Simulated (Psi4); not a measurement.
# C3H8O (SMILES CCOC) at CAM-B3LYP/6-31G(d) (spherical functions)

What is the energy change on altering one bond length of C3H8O at CAM-B3LYP/6-31G* (spherical functions)? 

The calculation is run with Psi4 1.11.

1 further run of the same task is left out (set aside as unsound or not needed).

**1. The system as given**

C3H8O has 12 atoms, charge 0, and is taken as a singlet. SMILES: `CCOC`. Geometry: relaxed at PBE0-D4/def2-TZVP. This is one conformer, not always the lowest.

Bond lengths: C1–C2 1.507 Å, C2–O3 1.405 Å, O3–C4 1.399 Å, C1–H5 1.092 Å, C1–H6 1.092 Å, C1–H7 1.092 Å, C2–H8 1.102 Å, C2–H9 1.102 Å, C4–H10 1.090 Å, C4–H11 1.100 Å, C4–H12 1.100 Å. Some angles: C1–C2–O3 108.9°, C2–O3–C4 112.4°, C1–C2–H8 110.6°, C1–C2–H9 110.6°, O3–C2–H8 109.9°, O3–C2–H9 109.9°, C2–C1–H5 110.6°, C2–C1–H6 110.6°, C2–C1–H7 110.4°, O3–C4–H10 107.7°.

**2. Energy and gradient at CAM-B3LYP/6-31G(d) (spherical functions)**

File c3h8o.json:

```json
{
  "schema_name": "qcschema_input",
  "schema_version": 1,
  "molecule": {
    "schema_name": "qcschema_molecule",
    "schema_version": 2,
    "symbols": ["C", "C", "O", "C", "H", "H", "H", "H", "H", "H", "H", "H"],
    "geometry": [-2.93361084, 0.95298888, 1.38668103, -0.80162182, -0.58184667, 0.28723837, 1.18372444, 1.05238848, -0.37340988, 3.24522667, -0.23432604, -1.41219233, -3.61655786, 2.33267793, 0.01341706, -2.30263128, 1.97022846, 3.0670255, -4.50491811, -0.27552207, 1.91693818, -1.44450665, -1.6304557, -1.39272815, -0.12925727, -1.99252723, 1.66314796, 4.69067819, 1.1612367, -1.86875016, 4.04042343, -1.61136947, -0.07445521, 2.71856, -1.24740821, -3.1484727],
    "molecular_charge": 0,
    "molecular_multiplicity": 1,
    "fix_symmetry": "c1",
    "fix_com": true,
    "fix_orientation": true
  },
  "driver": "gradient",
  "model": {
    "method": "cam-b3lyp",
    "basis": "6-31G*"
  },
  "keywords": {
    "puream": true,
    "e_convergence": 1e-09,
    "d_convergence": 1e-08,
    "scf_type": "pk",
    "dft_radial_points": 99,
    "dft_spherical_points": 590,
    "scf_properties": ["MAYER_INDICES", "MULLIKEN_CHARGES", "LOWDIN_CHARGES"]
  }
}
```

Launch:

```
psi4 --qcschema c3h8o.json -n 1 --memory 1600MB
```

stdout:

```text
[...]
  Running in c1 symmetry.
[...]
  Nuclear repulsion =  134.219735086248534
[...]
  Multiplicity = 1
[...]
  Nalpha       = 17
  Nbeta        = 17
[...]
    Number of basis functions: 72
[...]
   @RKS iter   1:  -194.04770039856658   -4.99035e-01   8.39550e-03 DIIS/ADIIS
[...]
   @RKS iter  11:  -194.23640024581894   -1.87583e-12   4.36375e-09 DIIS
[...]
    Orbital Energies [Eh]
    ---------------------
    Doubly Occupied:
       1A    -19.207309     2A    -10.291338     3A    -10.285957
       4A    -10.235182     5A     -1.111500     6A     -0.840344
       7A     -0.747974     8A     -0.677567     9A     -0.552780
      10A     -0.550833    11A     -0.518913    12A     -0.484500
      13A     -0.445114    14A     -0.422967    15A     -0.413225
      16A     -0.375357    17A     -0.311914
[...]
  @RKS Final Energy:  -194.23640024581894
   => Energetics <=
    Nuclear Repulsion Energy =            134.2197350862485337
    One-Electron Energy =                -528.2946387269266779
    Two-Electron Energy =                 219.9187438749405885
    DFT Exchange-Correlation Energy =     -20.0802404800813861
    Empirical Dispersion Energy =           0.0000000000000000
    VV10 Nonlocal Energy =                  0.0000000000000000
    Total Energy =                       -194.2364002458189418
[...]
 Multipole Moments:
 ------------------------------------------------------------------------------------
     Multipole            Electronic (a.u.)      Nuclear  (a.u.)        Total (a.u.)
 ------------------------------------------------------------------------------------
 L = 1.  Multiply by 2.5417464519 to convert [e a0] to [Debye]
 Dipole X            :         -5.9829346            5.9815500           -0.0013845
 Dipole Y            :         -8.4035393            7.9468653           -0.4566740
 Dipole Z            :          1.1874036           -1.2407941           -0.0533905
 Magnitude           :                                                    0.4597865
[...]
  -Total Gradient:
     Atom            X                  Y                   Z
    ------   -----------------  -----------------  -----------------
       1        0.002269870101    -0.001501098955    -0.001209554125
       2       -0.001900483827     0.002588727351     0.001115167297
       3        0.000245754631    -0.002611103444    -0.000414485909
       4       -0.000655091714     0.000375247468     0.000363838593
       5        0.000236844039    -0.000912472311     0.000782169530
       6       -0.000451769328    -0.000692805873    -0.000828385457
       7        0.001183347240     0.000649781627    -0.000433647016
       8        0.000462098103     0.000682457694     0.000406189404
       9        0.000101248916     0.000788388146    -0.000466749805
      10       -0.000774784247    -0.000967039794     0.000207917611
      11       -0.000662004747     0.000881541969    -0.000449107014
      12       -0.000061505062     0.000716888874     0.000929235573
[...]
```

It took 20 s on 1 thread of AMD EPYC 9R45 (Zen 5), shared host; peak memory 0.92 GiB.

**3. The distorted shape**

File input.inp:

```
memory 1600 mb

molecule {
  0 1
  C     -1.217952     1.147635     1.836385
  C     -0.089752     0.335435     1.254585
  O      0.960848     1.200235     0.904985
  C      2.051748     0.519335     0.355285
  H     -1.579352     1.877735     1.109685
  H     -0.884052     1.685935     2.725585
  H     -2.049452     0.497535     2.116985
  H     -0.429952    -0.219465     0.365585
  H      0.266048    -0.411065     1.982685
  H      2.816648     1.257835     0.113685
  H      2.472548    -0.209365     1.063185
  H      1.438600    -0.660100    -1.666100
  symmetry c1
}

set {
  basis 6-31G*
  puream true
  e_convergence 1e-09
  d_convergence 1e-08
  scf_type pk
  dft_radial_points 99
  dft_spherical_points 590
}

e_tot, wfn = gradient('cam-b3lyp', return_wfn=True)
oeprop(wfn, 'MULLIKEN_CHARGES', 'MAYER_INDICES', 'QUADRUPOLE', title='CAM-B3LYP')
```

Launch:

```
psi4 -i input.inp -o input.out -n 1
```

input.out:

```text
[...]
  Running in c1 symmetry.
[...]
  Nuclear repulsion =  131.155585552755639
[...]
  Multiplicity = 1
[...]
  Nalpha       = 17
  Nbeta        = 17
[...]
    Number of basis functions: 72
[...]
   @RKS iter   1:  -193.78568517117080   -5.48841e-01   9.14307e-03 ADIIS/DIIS
[...]
   @RKS iter  13:  -194.06559204087600   -2.16005e-12   2.74841e-09 DIIS
[...]
  @RKS Final Energy:  -194.06559204087600
   => Energetics <=
    Nuclear Repulsion Energy =            131.1555855527556389
    One-Electron Energy =                -521.3786032523157701
    Two-Electron Energy =                 216.0728598403185856
    DFT Exchange-Correlation Energy =     -19.9154341816344278
    Empirical Dispersion Energy =           0.0000000000000000
    VV10 Nonlocal Energy =                  0.0000000000000000
    Total Energy =                       -194.0655920408759982
[...]
  -Total Gradient:
     Atom            X                  Y                   Z
    ------   -----------------  -----------------  -----------------
       1        0.000919656029    -0.003355910696    -0.001982167102
       2        0.012288338646     0.011384702765    -0.006407536876
       3       -0.035210998621     0.025128865103     0.035056917360
       4        0.023453195531    -0.020274393089    -0.011898815155
       5        0.000501753134    -0.000692961454     0.000765347002
       6        0.000375257588    -0.000941206505    -0.001388439445
       7        0.000485975348     0.000808661009    -0.000115706479
       8       -0.004252487069    -0.002280489605     0.000873114354
       9       -0.000687938994    -0.000663441890     0.000827831934
      10        0.004947202043     0.002556571442     0.014774927785
      11        0.009546409200     0.012973991420     0.014009595889
      12       -0.012364885693    -0.024642549806    -0.044520848250
[...]
 Multipole Moments:
 ------------------------------------------------------------------------------------
     Multipole            Electronic (a.u.)      Nuclear  (a.u.)        Total (a.u.)
 ------------------------------------------------------------------------------------
 L = 1.  Multiply by 2.5417464519 to convert [e a0] to [Debye]
 Dipole X            :          1.3026373           -1.3669825           -0.0643452
 Dipole Y            :          2.3164722           -2.2963651            0.0201071
 Dipole Z            :          1.5151161           -0.6328424            0.8822738
 Magnitude           :                                                    0.8848455
 L = 2.  Multiply by 1.3450342976 to convert [e a0^2] to [Debye ang]
 Quadrupole XX       :       -229.7395629          212.5642428          -17.1753201
 Quadrupole XY       :         25.6294896          -24.8612409            0.7682487
[...]
```

It took 23 s on 1 thread of AMD EPYC 9R45 (Zen 5), shared host; peak memory 0.92 GiB.

**4. Outcome**

Level: CAM-B3LYP/6-31G* (spherical functions).

```
                                                          quantity          value
                                         first shape: total energy  -194.23640 Eh
                                        first shape: dipole moment         1.17 D
                                          first shape: HOMO energy       -8.49 eV
                                          first shape: LUMO energy        3.94 eV
                                        first shape: HOMO–LUMO gap       12.42 eV
                             first shape: largest force on an atom     0.175 eV/Å
                                     distorted shape: total energy  -194.06559 Eh
                                    distorted shape: dipole moment         2.25 D
                                      distorted shape: HOMO energy       -7.46 eV
                                      distorted shape: LUMO energy       -1.19 eV
                                    distorted shape: HOMO–LUMO gap        6.27 eV
                         distorted shape: largest force on an atom     2.863 eV/Å
energy change with the C4–H12 bond stretched from 1.100 to 2.419 Å       4.648 eV
```

What this shows: With the C4–H12 bond stretched from 1.100 to 2.419 Å the energy rises by 4.65 eV (107 kcal/mol). The first shape isn't relaxed at this level, so the change isn't measured from a minimum. A restricted reference can't describe the breaking bond well at this length. Mulliken charges (first shape) run from -0.46 on O3 to +0.16 on H5.
